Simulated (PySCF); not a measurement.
Atoms are numbered as in `[CH2:1]=[CH:2][CH2:3][NH2:4]`. Each H is labelled by its parent atom. Ha(C1) is cis to C3; Hb(C1) is trans to C3.

- coordinates at the PBE0-D3(BJ)/def2-SVP level
- NMR shieldings at HF/pcSseg-2/GIAO
- code: PySCF 2.14
- one computed conformer, in vacuum, rapidly exchanging positions averaged, no relativistic terms

Scale: TMS for $^{13}$C (σref 191.47), $^{1}$H (σref 31.68); $^{15}$N (σref 260.75) vs NH3 (reference shieldings calculated alike).

```csv
atoms,nucleus,count,δ (ppm)
C3,$^{13}$C,1,46.0
C2,$^{13}$C,1,153.9
H(C2),$^{1}$H,1,6.30
H(C3),$^{1}$H,2,3.07
Hb(C1),$^{1}$H,1,?
C1,$^{13}$C,1,?
H(N4),$^{1}$H,2,0.57
Ha(C1),$^{1}$H,1,?
N4,$^{15}$N,1,26.8
```

Task: Complete the table.

Result: 
- C1: 122.0 ppm, terminal =CH2 carbon; the olefinic region
- Ha(C1): 5.31 ppm, hydrogen on a terminal =CH2 carbon; olefinic region
- Hb(C1): 5.18 ppm, hydrogen on a terminal =CH2 carbon; olefinic region

OH/NH shifts are gas-phase values; hydrogen bonding in solution moves them, usually downfield. Shifts are as computed, not scaled to solution data. Of 1211 compounds with measured shifts, 218 miss one by over three times the rms of a fit or turn the order of signals round; such compounds aren't used in these exercises. Experimental scales use liquid or dissolved standards, which lie at an offset from isolated NH3 (liquid NH3: subtract about 20 ppm).

Cost: the HF/pcSseg-2 NMR shielding run behind this (11 atoms in its input) took 9 s of wall time on one thread of Arm Neoverse V1, with a peak memory of 0.88 GiB. The host was shared with other jobs, which can slow a run.
